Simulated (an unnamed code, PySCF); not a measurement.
System: SiH$_{4}$, net charge 0, triplet state. 
Structure (B3LYP-D3(BJ)/def2-TZVP (unnamed code) minimum search):
```xyz
5

Si    -0.0412     0.0056    -0.0927
H      0.3619     1.4451     0.3157
H     -1.1920     0.1828     0.9299
H      1.4802    -0.2218    -0.2811
H     -0.0738    -1.4842     0.3330
```
Charge 0, spin multiplicity 3.

Total electronic energies in hartree. Frozen core in correlated methods unless marked; unrestricted references for open shells; no spin-orbit coupling. Non-relativistic. CBS marks a two-point X^-3 extrapolation of the correlation energy; Hartree-Fock from the larger set. [CCSD(T)-MP2]/basis is that difference in the basis named.

```csv
level,program,energy (Eh)
HF/def2-SVP,unnamed code,-290.98165
HF/aug-cc-pV(T+d)Z,unnamed code,-291.09210
HF/def2-TZVPD,PySCF,-291.08593
RI-HF/cc-pV(Q+d)Z,unnamed code,-291.09533
RI-HF/def2-QZVPPD,unnamed code,-291.09574
PBE-D3(BJ)/def2-TZVPD,unnamed code + dftd3,-291.57374
revPBE-D3(BJ)/def2-TZVPD,unnamed code + dftd3,-291.68012
revPBE-D4/def2-TZVPD,unnamed code + dftd4,-291.68111
M06-L-D4/def2-TZVPD,PySCF + dftd4,-291.72728
r2SCAN-D3(BJ)/def2-TZVPD,unnamed code + dftd3,-291.70371
B3LYP-D3(BJ)/def2-TZVPD,unnamed code + dftd3,-291.75761
B3LYP/def2-TZVPD,unnamed code,-291.75443
r2SCANh-D4/def2-TZVPD,unnamed code + dftd4,-291.70042
CAM-B3LYP-D4/def2-TZVPD,unnamed code + dftd4,-291.72531
MP2/def2-QZVPPD,unnamed code,-291.24421
RI-MP2/def2-QZVPPD,unnamed code,-291.24413
"RI-MP2/CBS(def2-TZVPPD,def2-QZVPPD)",unnamed code,-291.2505
SCS-MP2/6-31G*,unnamed code,-291.13859
SCS-MP2/def2-TZVPPD,unnamed code,-291.23685
CCSD/cc-pV(T+d)Z,unnamed code,-291.26214
CCSD(T)/def2-SVP,unnamed code,-291.12838
"RI-MP2/CBS(def2-TZVPPD,def2-QZVPPD)+[CCSD(T)-MP2]/def2-QZVPPD",unnamed code,-291.2870
"CCSD(T)/CBS(def2-TZVPPD,def2-QZVPPD)",unnamed code,-291.2861
```

Totals of different functionals don't rank their quality; only differences between species are comparable.
